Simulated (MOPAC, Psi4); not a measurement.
Intermolecular potential of H3N ··· CH4 (SMILES N and C). Monomers: optimised at B3LYP-D3(BJ) (def2-TZVP), held rigid. Orientation: lowest of the rigid-body minima from ten starts at GFN2-xTB. The monomers approach along the line of their centres of mass (distance R); nothing else relaxes.

- PBE/def2-TZVP, counterpoise-corrected (Psi4)
- PM6, restricted, heats of formation (MOPAC)
- SAPT0/jun-cc-pVDZ, frozen core (Psi4)

Interaction energies in kJ/mol:

| R / Å | PBE/def2-TZVP | PM6 |
|---|---|---|
| 2.91 | 34.95 | 24.37 |
| 3.10 | 14.77 | 9.21 |
| 3.27 | 5.11 | 2.31 |
| 3.50 | -1.07 | -1.67 |
| 3.69 | -2.98 | -2.54 |
| 3.93 | -3.48 | -2.35 |
| 4.17 | -3.12 | -1.78 |
| 4.49 | -2.34 | -1.17 |
| 4.98 | -1.35 | -0.65 |
| 5.69 | -0.57 | -0.33 |
| 6.69 | -0.16 | -0.15 |
| 8.02 | -0.05 | -0.06 |

### Question
Estimate the SAPT0/jun-cc-pVDZ values at these points.

### Answer
2.91: 39.47; 3.10: 18.77; 3.27: 8.46; 3.50: 1.51; 3.69: -0.91; 3.93: -1.93; 4.17: -1.99; 4.49: -1.63; 4.98: -1.02; 5.69: -0.49; 6.69: -0.19; 8.02: -0.06 (kJ/mol).
